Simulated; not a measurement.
The gradient vanishes at this geometry of SiH4.

```xyz
5

Si     0.0000     0.0000     0.0000
H      1.5384     0.0000     0.0000
H      0.0000     1.5384     0.0000
H     -1.5384     0.0000     0.0000
H      0.0000    -1.5384     0.0000
```
Charge 0, spin multiplicity 1.

**Question.** A frequency calculation with PBE0-D3(BJ)/def2-TZVP, restricted follows. What does it show?

**Answer.** First-order saddle, 2538i cm⁻¹. Harmonic wavenumbers (cm⁻¹): 2538i, 992, 1171, 1171, 1427, 1768, 1942, 1942, 2017. The lowest imaginary mode moves mainly H2, H3, H4, H5. Stepping along it and relaxing lowers the energy by 89.2 kcal/mol: the bonds are kept, in a shape that is tetrahedral (that point against this one: H–Si 1.48 against 1.54 Å; sorted bond angles differing by up to 71°), and the point group is then Td (minimum). The finite-difference Hessian keeps the D3 coordination weights fixed. At the first point (square planar, D4h) the stability check finds the restricted solution to be a minimum with respect to the orbitals.
